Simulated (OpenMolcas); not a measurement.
# AlClF (SMILES [F][Al][Cl]): levels of theory compared

We compute a comparison of 3 runs (ROHF/STO-3G, UHF/STO-3G, UM06-2X/STO-3G) of AlClF. 

Program for the calculation: OpenMolcas 26.06.

## 1. The molecule

AlClF: 3 atoms, total charge 0, spin state doublet. SMILES: `[F][Al][Cl]`. The Al2–Cl3 distance was set to 3.590 Å, away from the relaxed value. At this shape the atoms don't form one bonded unit as the SMILES string has it.

Bond lengths: F1–Al2 1.664 Å.

## 2. The energy at ROHF/STO-3G (run 1)

step1.input

```
* AlClF Hartree-Fock
>>> EXPORT MOLCAS_PRINT=2
&gateway
baslib=$CurrDir
coord
3
angstrom
F       -2.431258       1.471596      -1.181357
Al      -1.664098       0.020526      -0.908867
Cl       1.437120      -0.793970       0.706020
basis=STO-3G
group=NoSym
&seward
&scf
uhf
spin=2
scramble=0.25
prorbitals=1 1
&rasscf
fileorb=$Project.UnaOrb
spin=2
nactel=1 0 0
inactive=19
ras2=1
outorbitals=Canonical
orblisting=Nothing
```

The basis set STO-3G is read from a file made from the Basis Set Exchange's data (not shown).

Started as:

```sh
$ export MOLCAS_MEM=1860
$ pymolcas step1.input > step1.log
```

What it wrote:

```text
--- Start Module: gateway ---
[...]
--- Stop Module: gateway /rc=_RC_ALL_IS_WELL_ ---
[...]
      Basis functions           23
[...]
--- Start Module: scf ---
[...]
       Convergence after  33 Iterations
[...]
::    Total SCF energy                               -791.5867747851
[...]
      Total spin, S                                     0.5020869666
[...]
--- Stop Module: scf /rc=_RC_ALL_IS_WELL_ ---
--- Start Module: rasscf ---
[...]
      Number of active orbitals                  1
[...]
      Spin quantum number                      0.5
[...]
      Active orbitals                            1
[...]
      Number of CSFs                             1
[...]
      Number of root(s) required                 1
[...]
      Convergence after 19 iterations
[...]
      printout of CI-coefficients larger than  0.05 for root  1
      energy=    -791.586588
      conf/sym  1     Coeff  Weight
             1  u   1.00000 1.00000
      Natural orbitals and occupation numbers for root  1
      sym 1:   1.000000
      ************************************************************************************************************************
      *                                                    Final results                                                     *
[...]
::    RASSCF root number  1 Total energy:   -791.58658845
[...]
      Total electronic charge=   39.000000
      Total            charge=   -0.000000
[...]
      Dipole Moment (debye):
      Origin of the operator (angstrom)=   -0.5045    0.0092   -0.2752
                   X= -2.3263E-01               Y= -9.9947E-01               Z= -2.2892E-01           Total=  1.0514E+00
      Quadrupole Moment (debye*angstrom):
[...]
--- Stop Module: rasscf /rc=_RC_ALL_IS_WELL_ ---
[...]
```

Wall time 2.1 s (1 thread of AMD EPYC 9R45 (Zen 5), shared host); peak memory 0.37 GiB.

## 3. The energy at UHF/STO-3G (run 2)

job.inp

```
* AlClF Hartree-Fock
>>> EXPORT MOLCAS_PRINT=2
&GATEWAY
BasLib=$CurrDir
Coord
3
angstrom
F       -2.431258       1.471596      -1.181357
Al      -1.664098       0.020526      -0.908867
Cl       1.437120      -0.793970       0.706020
Basis=STO-3G
Group=NoSym
&SEWARD
&SCF
UHF
Spin=2
Thresholds=1e-10 1e-07 1e-07 1e-05
PrOrbitals=1 1
```

The basis set STO-3G is read from a file made from the Basis Set Exchange's data (not shown).

Started as:

```sh
$ export MOLCAS_MEM=1860
$ pymolcas job.inp > job.log
```

What it wrote:

```text
--- Start Module: gateway ---
[...]
--- Stop Module: gateway /rc=_RC_ALL_IS_WELL_ ---
--- Start Module: seward ---
[...]
      Basis functions           23
--- Stop Module: seward /rc=_RC_ALL_IS_WELL_ ---
--- Start Module: scf ---
[...]
       Convergence after  27 Iterations
[...]
::    Total SCF energy                               -791.5867748038
[...]
      Total spin, S                                     0.5020875763
[...]
      Total electronic charge=   39.000000
      Total            charge=   -0.000000
[...]
      Dipole Moment (debye):
      Origin of the operator (angstrom)=   -0.5045    0.0092   -0.2752
                   X= -3.0379E-01               Y= -9.8394E-01               Z= -2.6629E-01           Total=  1.0636E+00
      Quadrupole Moment (debye*angstrom):
[...]
--- Stop Module: scf /rc=_RC_ALL_IS_WELL_ ---
[...]
```

Run time: 1.4 s. Hardware: 1 thread of AMD EPYC 9R45 (Zen 5), shared host; peak memory 0.37 GiB.

## 4. A single-point energy at UM06-2X/STO-3G (run 3)

job.input

```
&GATEWAY
BasLib = $CurrDir
Coord
3
angstrom
F       -2.431258       1.471596      -1.181357
Al      -1.664098       0.020526      -0.908867
Cl       1.437120      -0.793970       0.706020
Basis = STO-3G
Group = NoSym
&SEWARD
GridInput
Grid=UltraFine
End of Grid
&SCF
UHF
Spin = 2
KSDFT = M062X
Thresholds = 1e-10 1e-07 1e-07 1e-05
PrOrbitals = 1 1
```

The basis set STO-3G is read from a file made from the Basis Set Exchange's data (not shown).

Started as:

```sh
$ export MOLCAS_MEM=1860
$ pymolcas job.input > job.log
```

What it wrote:

```text
--- Start Module: gateway ---
[...]
--- Stop Module: gateway /rc=_RC_ALL_IS_WELL_ ---
--- Start Module: seward ---
[...]
      Basis functions           23
--- Stop Module: seward /rc=_RC_ALL_IS_WELL_ ---
--- Start Module: scf ---
[...]
       Convergence after  36 Iterations
[...]
::    Total KS-DFT energy                            -793.0621457368
[...]
      Total spin, S                                     0.5023338626
[...]
      Total electronic charge=   39.000000
      Total            charge=   -0.000000
[...]
      Dipole Moment (debye):
      Origin of the operator (angstrom)=   -0.5045    0.0092   -0.2752
                   X= -4.7103E+00               Y=  4.8257E-01               Z= -2.5295E+00           Total=  5.3683E+00
      Quadrupole Moment (debye*angstrom):
[...]
--- Stop Module: scf /rc=_RC_ALL_IS_WELL_ ---
[...]
```

Wall time 8.4 s (1 thread of AMD EPYC 9R45 (Zen 5), shared host); peak memory 0.37 GiB.

## 5. The series

```
run           level  scramble  SCF convergence threshold  integration grid  energy (Eh)  dipole moment (D)  wall time
  1     ROHF/STO-3G      0.25                          –                 –  -791.586588               1.05      2.1 s
  2      UHF/STO-3G         –                      1e-10                 –  -791.586775               1.06      1.4 s
  3  UM06-2X/STO-3G         –                      1e-10         UltraFine  -793.062146               5.37      8.4 s
```

## 6. Summary of results

| quantity | value |
| --- | --- |
| run 3: total energy | -793.06215 Eh |
| run 3: dipole moment | 5.37 D |
| run 3: HOMO energy (highest over α and β) | -4.46 eV |
| run 3: LUMO energy (lowest over α and β) | -1.23 eV |
| run 3: ⟨S²⟩ | 0.755 |

**Reading.** The dipole moment runs from 1.05 D (ROHF/STO-3G) to 5.37 D (UM06-2X/STO-3G). In runs 1, 2, 3 the basis is minimal, so dipoles, gaps and forces are rough. All runs together took 12 s, the longest 8.4 s.
